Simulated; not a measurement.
Frontier orbitals of C2H3FN2, SMILES `NC1=NC1F`.

```xyz
8

N    -0.159    1.204    0.789
C    -0.232    0.185   -0.059
N    -1.028   -0.399   -0.863
C     0.314   -0.943   -0.714
F     0.444   -2.123   -0.024
H     0.645    1.307    1.379
H    -0.998    1.702    1.036
H     1.014   -0.933   -1.545
```

Total charge 0; spin multiplicity 1. The structure was optimised at the PBE0-D4/def2-TZVP level. It is one conformer, not always the lowest. Basis def2-TZVPP, the Gaussian-basis code of the program.

Orbital energies of one run (eV). Highest occupied ones, from the top: -7.93, -8.03, -10.32, -11.43, -11.60, -12.98, -14.55, -15.08, -16.29, -17.85, -18.60, -27.06, -29.34, -34.61. Empty: 0.75, 1.17, 2.50, 3.23, 4.03, 4.37.

Question: Which functional gave them?
A. r2SCAN
B. ωB97X-V
C. LDA (SPW92)
D. r2SCAN0

Answer: D. HOMO energies: r2SCAN0 -7.93, LDA (SPW92) -6.42, ωB97X-V -10.14, r2SCAN -6.53 eV.

Wall-clock times of runs on this molecule (8 atoms): PBE0-D4/def2-TZVPP single point, 2.9 s; PBE0-D4/def2-TZVP vibrational analysis, 1.8 min. They ran on 2 threads of Arm Neoverse V1. The hosts were shared, and the program was a development build.
